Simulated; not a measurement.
Rock-salt MgSe

The numbers are results of r²SCAN0 (plane waves, PAW), not measurements.

Settings: plane-wave cutoff 520 eV, 8×8×8 k mesh, Fermi–Dirac smearing 0.01 eV, scalar-relativistic PAW data made under PBE.

Cell (measured lattice):

```cif
data_Mg4Se4
_chemical_formula_sum 'Mg4 Se4'
_space_group_name_H-M_alt 'Fm-3m'
_space_group_IT_number 225
_space_group_name_Hall '-F 4 2 3'
_cell_length_a 5.46000
_cell_length_b 5.46000
_cell_length_c 5.46000
_cell_angle_alpha 90.000
_cell_angle_beta 90.000
_cell_angle_gamma 90.000
loop_
_atom_site_label
_atom_site_type_symbol
_atom_site_symmetry_multiplicity
_atom_site_Wyckoff_symbol
_atom_site_fract_x
_atom_site_fract_y
_atom_site_fract_z
_atom_site_occupancy
Mg1 Mg 4 a 0.00000 0.00000 0.00000 1
Se1 Se 4 b 0.50000 0.50000 0.50000 1
```
(The calculation used a cell of 2 atoms; values per cell refer to that cell.)

For rock-salt MgSe, the band gap comes out as 3.80 eV (on the SCF k mesh) (indirect) and the smallest direct gap on the k points sampled comes out as 4.79 eV. The width of the whole s-p valence band comes out as 14.49 eV.

Note: cell and atoms aren't relaxed at this level (pressure -0.3 GPa).

Spin–orbit coupling is not included.

Computed values are for the static lattice.
